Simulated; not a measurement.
Input file:

```yaml
crystal:
  periodic: [false, false, false]
  atoms:
    - {symbol: B, position_ang: [0.000000, 0.000000, 2.356558]}
    - {symbol: O, position_ang: [0.000000, 0.000000, -0.215569]}
    - {symbol: H, position_ang: [0.000000, 0.000000, -2.140989]}
basis:
  gaussian: {orbitals: 6-31G}
magnetization: {spin_polarized: false}
correlation: {method: ccsdt_q, electrons: outside_noble_gas}
```

```sh
$ dft run in.yaml --threads 1 --pin off --events-out ev --progress --plain --max-ram 2393MiB
```

The program prints:

```
375 factors; integrals over basis functions are off by at most 5.7e-8 eV
mean field evaluation 1: about -2700.6532 eV, gradient 5.9e1 eV
mean field evaluation 2: about -2700.6536 eV, gradient 5.9e1 eV
mean field evaluation 4: about -2707.9356 eV, gradient 2.9e1 eV
mean field evaluation 8: about -2711.2075 eV, gradient 3.1e-1 eV
mean field evaluation 16: about -2711.2086 eV, gradient 2.9e-6 eV
mean field evaluation 32: about -2707.2374 eV, gradient 1.5e-5 eV
mean field evaluation 64: about -2708.7038 eV, gradient 9.8e0 eV
mean field evaluation 96: about -2704.2129 eV, gradient 6.7e0 eV
mean field evaluation 128: about -2704.6810 eV, gradient 5.0e-3 eV
mean field evaluation 160: about -2701.6206 eV, gradient 4.1e-1 eV
...
mean field -2711.20863768 eV, -99.6350797115 hartree, gradient 2.9e-6 eV, S^2 0.000000; 6 other end points of the search recorded, 0 dependent functions left out; unrestricted orbitals would lower it
...
determinant -2711.20863768 eV, -99.6350797115 hartree, with singles and doubles -2717.87712938 eV, -99.8801422616 hartree
determinant -2707.23739616 eV, -99.4891392775 hartree, with singles and doubles -2713.77061141 eV, -99.7292305095 hartree
unrestricted determinant -2715.74736248 eV, -99.8018747715 hartree, S^2 1.7908
2 core orbitals not correlated: weight in the atoms' cores, before any rotation towards them, 1.000 or more for the frozen orbitals, at most 0.000 for the correlated occupied ones
reference -2711.20863768 eV, -99.6350797115 hartree; 5, 5 occupied and 13, 13 virtual orbitals, 375 factors
second order -5.29855019 eV of doubles, -0.00000000 eV of singles
...
cycle  77  -7.76582294 eV  change    7.0e-7 eV  update   5.2e-7
cycle  78  -7.76582210 eV  change    8.4e-7 eV  update   3.7e-7
cycle  79  -7.76582169 eV  change    4.0e-7 eV  update   2.6e-7
cycle  80  -7.76582177 eV  change   -7.2e-8 eV  update   1.7e-7
cycle   1  -7.76582027 eV  update   7.4e-7
cycle   2  -7.76581976 eV  change    5.1e-7 eV  update   3.9e-7
cycle   3  -7.76581963 eV  change    1.3e-7 eV  update   5.0e-7
cycle   4  -7.76581892 eV  change    7.1e-7 eV  update   3.1e-7
cycle   5  -7.76581875 eV  change    1.7e-7 eV  update   1.9e-7
cycle   6  -7.76581866 eV  change    9.2e-8 eV  update   2.6e-7
perturbative correction -12.13928009 eV, -0.4461103151 hartree
WARN: the results are in doubt because among natural orbitals full CI differs from the method by +10.228 eV
Total energy: -2731.11373643 eV, -100.3665785985 hartree
In doubt: among natural orbitals full CI differs from the method by +10.228 eV
```

The T1 diagnostic is 0.250, too large for the energy to be relied on.

Ran on 1 thread of Arm Neoverse V1, shared host: 2.9 s wall, 0.09 GiB peak host memory.
